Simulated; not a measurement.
Input file:

```yaml
crystal:
  periodic: [false, false, false]
  atoms:
    - {symbol: N, position_ang: [0.102823, -0.428801, 1.491997]}
    - {symbol: Si, position_ang: [-0.062051, 0.376241, 0.004673]}
    - {symbol: N, position_ang: [0.014569, -0.452851, -1.502425]}
    - {symbol: H, position_ang: [0.097678, 1.768084, 0.014707]}
basis:
  gaussian: {orbitals: cc-pVDZ}
magnetization: {spin_polarized: true, initial_magnetization: 3}
correlation: {method: ccsd, electrons: outside_noble_gas, diis_vectors: 2}
accuracy: high
scf: {lower_state_search: off}
```

```sh
$ dft run in.yaml --threads 1 --pin off --events-out ev --progress --plain --max-ram 2393MiB
```

**Question.** Roughly how long does this take on 1 thread of AMD EPYC 7B13, shared host, and how much host memory?

**Answer.** 6.5 s wall and 0.23 GiB.

```
these checks for a lower state are left out or cut short: stability, starts, cluster_reference, orbital_swaps, neighbouring_geometries, increment
1109 factors; integrals over basis functions are off by at most 3.2e-9 eV
mean field evaluation 1: about -10833.4730 eV, gradient 1.7e1 eV
mean field evaluation 2: about -10833.4854 eV, gradient 1.7e1 eV
mean field evaluation 4: about -10837.2933 eV, gradient 4.3e0 eV
mean field evaluation 8: about -10837.8821 eV, gradient 2.8e-1 eV
mean field evaluation 16: about -10837.8907 eV, gradient 2.5e-8 eV
mean field -10837.89069969 eV, -398.2851370275 hartree, gradient 2.6e-8 eV, S^2 4.274667; 0 other end points of the search recorded, 0 dependent functions left out
7 core orbitals not correlated: weight in the atoms' cores, before any rotation towards them, 1.000 or more for the frozen orbitals, at most 0.000 for the correlated occupied ones
reference -10837.89069969 eV, -398.2851370275 hartree; 9, 6 occupied and 35, 38 virtual orbitals, 1109 factors
second order -7.70078543 eV of doubles, -0.00000000 eV of singles
cycle   1  -8.54820753 eV  change   -8.5e-1 eV  update   1.1e-1
cycle   2  -9.00010000 eV  change   -4.5e-1 eV  update   5.2e-2
cycle   3  -9.18274954 eV  change   -1.8e-1 eV  update   3.9e-2
cycle   4  -9.25294366 eV  change   -7.0e-2 eV  update   2.2e-2
cycle   5  -9.28158561 eV  change   -2.9e-2 eV  update   1.2e-2
...
cycle  42  -9.28064755 eV  change   -1.9e-8 eV  update   1.4e-8
cycle  43  -9.28064756 eV  change   -1.2e-8 eV  update   8.6e-9
cycle  44  -9.28064756 eV  change   -3.9e-9 eV  update   5.2e-9
cycle  45  -9.28064756 eV  change   -1.8e-9 eV  update   3.3e-9
cycle  46  -9.28064756 eV  change    1.8e-9 eV  update   2.1e-9
cycle  47  -9.28064756 eV  change    1.8e-9 eV  update   1.6e-9
cycle  48  -9.28064756 eV  change    2.1e-9 eV  update   1.1e-9
cycle  49  -9.28064756 eV  change    1.8e-9 eV  update  8.6e-10
cycle  50  -9.28064755 eV  change    1.6e-9 eV  update  6.5e-10
cycle  51  -9.28064755 eV  change    1.1e-9 eV  update  5.0e-10
Total energy: -10847.17134724 eV, -398.6261945344 hartree
Checks for a lower state left out: stability, starts, cluster_reference, orbital_swaps, neighbouring_geometries, increment
```

The T1 diagnostic is 0.051.
